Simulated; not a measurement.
Input file:

```yaml
crystal:
  periodic: [false, false, false]
  atoms:
    - {symbol: B, position_ang: [0.000000, -0.080006, 0.000000]}
    - {symbol: H, position_ang: [0.000000, 0.429067, -1.077008]}
    - {symbol: H, position_ang: [0.000000, 0.429067, 1.077008]}
basis:
  gaussian: {orbitals: def2-SVP}
total_charge: 1
magnetization: {spin_polarized: false, initial_magnetization: 2}
correlation: {active_space: {window: {electrons: 4, orbitals: 4}, states: [{multiplicity: 3, irrep: E1u, weights: [1]}]}}
```

```sh
$ dft run in.yaml --threads 1 --pin off --events-out ev --progress --plain --max-ram 2393MiB
```

(1) One thing in this input was set wrong on purpose, beside settings that are merely unusual. What is the gravest fault, and what does the program do?

## Answers

(1) Irrep not in the group. How the run ends: stopped by an error.
```
the irreps are read with x along [1.000, -0.000, 0.000], y along [0.000, 0.000, -1.000] and z along [0.000, 1.000, 0.000] of the geometry given
413 factors; integrals over basis functions are off by at most 1.7e-7 eV
mean field evaluation 1: about -686.5758 eV, gradient 7.4e0 eV
mean field evaluation 2: about -686.5780 eV, gradient 7.4e0 eV
mean field evaluation 4: about -687.0964 eV, gradient 4.8e-1 eV
mean field evaluation 8: about -687.1011 eV, gradient 4.8e-4 eV
mean field evaluation 16: about -687.1012 eV, gradient 1.6e-2 eV
mean field evaluation 32: about -686.9274 eV, gradient 2.0e0 eV
mean field -687.10116655 eV, -25.2505021368 hartree, gradient 2.8e-6 eV, S^2 2.000000; 6 other end points of the search recorded, 0 dependent functions left out
reference -687.10114590 eV, -25.2505013780 hartree; 4, 2 occupied and 20, 22 virtual orbitals, 413 factors
Error: the irrep E1u is not accepted for these orbitals, which take A1, B1, B2, A2, or 1 to 4
```

The calculation behind this (3 atoms in its input) lasted 0.12 s of wall time on one thread of Arm Neoverse V2. The host was shared, and the program was a development build.
